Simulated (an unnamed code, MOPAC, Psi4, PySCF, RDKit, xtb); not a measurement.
Dimer: H2O (SMILES O) (first 3 atoms) with C2H2 (SMILES C#C); geometry from B3LYP-D3(BJ)/def2-TZVP, rigid monomers moved along the line of their centres of mass till O1···H6 is 3.88 Å.
(charge 0, multiplicity 1):
```xyz
7

O      0.085    -0.311    -0.110
H      0.944    -0.138    -0.509
H     -0.540     0.245    -0.587
C     -0.123    -0.024     4.820
C     -0.157     0.121     6.009
H     -0.092    -0.148     3.758
H     -0.187     0.246     7.064
```

| level | interaction energy (kcal/mol) | minus CCSD(T)/CBS(aug-cc-pVDZ, aug-cc-pVTZ) | cost |
|---|---|---|---|
| MMFF94 | -0.49 | 0.22 | - |
| UFF | -0.09 | 0.62 | - |
| GFN-FF | -0.23 | 0.49 | - |
| AM1 | -0.31 | 0.41 | - |
| PM3 | -0.28 | 0.43 | - |
| PM6 | -0.31 | 0.40 | - |
| PM7 | -0.40 | 0.31 | - |
| GFN1-xTB | -0.21 | 0.51 | - |
| GFN2-xTB | -0.56 | 0.16 | - |
| HF/STO-3G (no counterpoise) | -0.34 | 0.37 | - |
| HF/3-21G (no counterpoise) | -0.87 | -0.16 | - |
| HF/6-31G* | -0.75 | -0.04 | - |
| HF/6-31G* (no counterpoise) | -0.88 | -0.17 | - |
| HF/aug-cc-pVDZ | -0.73 | -0.01 | - |
| HF/aug-cc-pVTZ | -0.72 | -0.01 | - |
| PBE/def2-TZVPPD | -0.66 | 0.05 | ×1 |
| PBE-D3(BJ)/def2-TZVPPD | -0.73 | -0.02 | ×1 |
| PBE-D4/def2-TZVPPD | -0.73 | -0.01 | ×1 |
| BP86/6-31G* (no counterpoise) | -0.80 | -0.09 | - |
| r2SCAN/def2-TZVPPD | -0.65 | 0.07 | ×1 |
| B3LYP/3-21G (no counterpoise) | -0.78 | -0.07 | - |
| B3LYP/6-31G* | -0.65 | 0.06 | - |
| B3LYP/6-31G* (no counterpoise) | -0.83 | -0.12 | - |
| B3LYP/6-311+G** (no counterpoise) | -0.75 | -0.04 | - |
| B3LYP-D4/def2-TZVPPD | -0.67 | 0.05 | ×1 |
| PBE0/def2-TZVPPD | -0.68 | 0.04 | ×1 |
| PBE0-D3(BJ)/def2-TZVPPD | -0.75 | -0.04 | ×1 |
| M06-2X/6-31G* (no counterpoise) | -0.90 | -0.19 | - |
| wB97M-V/def2-TZVPPD | -0.72 | -0.01 | ×3 |
| MP2/6-31G* | -0.72 | -0.01 | - |
| MP2/6-31G* (no counterpoise) | -0.90 | -0.18 | - |
| MP2/aug-cc-pVTZ | -0.71 | 0.01 | - |
| MP2/CBS(aug-cc-pVDZ, aug-cc-pVTZ) | -0.71 | 0.00 | - |
| SCS-MP2/aug-cc-pVDZ | -0.67 | 0.04 | - |
| CCSD/aug-cc-pVDZ | -0.69 | 0.03 | - |
| CCSD/aug-cc-pVTZ | -0.70 | 0.01 | - |
| CCSD(T)/aug-cc-pVDZ | -0.69 | 0.02 | ×4 |
| CCSD(T)/aug-cc-pVTZ | -0.71 | 0.01 | ×300* |
| CCSD(T)/CBS(aug-cc-pVDZ, aug-cc-pVTZ) | -0.72 | 0.00 | ×300* |
| SAPT0/jun-cc-pV(D+d)Z | -0.83 | -0.11 | - |

 The comparison column counts from a level with limits of its own.

The rows run from -0.90 (M06-2X/6-31G* (no counterpoise)) to -0.09 kcal/mol (UFF). In aug-cc-pVTZ the value moves HF -0.72, MP2 -0.71, CCSD -0.70, CCSD(T) -0.71, a shift of 0.02 from HF to CCSD(T). From aug-cc-pVDZ to aug-cc-pVTZ CCSD(T) changes by -0.02. The dispersion term adds -0.07 in PBE-D3(BJ), -0.07 in PBE-D4, -0.07 in PBE0-D3(BJ). The 4 functionals in def2-TZVPPD without D3 or D4 span 0.07, from wB97M-V to r2SCAN.

Monomers are frozen at their geometry in the pair; levels with a basis set take the counterpoise correction. Rows marked so take none. RDKit's UFF carries no charges.

Correlated levels freeze the cores. CBS: X⁻³ extrapolation of the correlation energy, Hartree–Fock from the larger set. Rows in 3-21G, 6-311+G**, 6-31G*, STO-3G carry no dispersion term and start afresh at each structure (6-31G* with six Cartesian d functions). MP2/6-31G* freezes PySCF's default core. The state that AM1, PM3, PM6, PM7 reach isn't checked; PM7 holds dispersion and hydrogen-bond terms.

Run with the unnamed code (Gaussian basis) for Hartree–Fock, density functionals and correlated methods; MOPAC for AM1, PM3, PM6, PM7 (differences of heats of formation); Psi4 for SAPT; PySCF for 3-21G rows, 6-311+G** rows, 6-31G* rows, STO-3G rows, the dispersion terms; RDKit for the force fields; xtb for the GFN methods. Each number belongs to the level named beside it.

Costs are rough ratios of core time to PBE/def2-TZVPPD (about 3 s over the structures, on one shared machine); a dash marks a level with no comparable run of its own. A star marks coupled-cluster runs past 200 virtual orbitals, where the program's memory plan changes under this machine's limit, so their costs aren't comparable with smaller runs.

The unnamed code is a program for electronic structure.
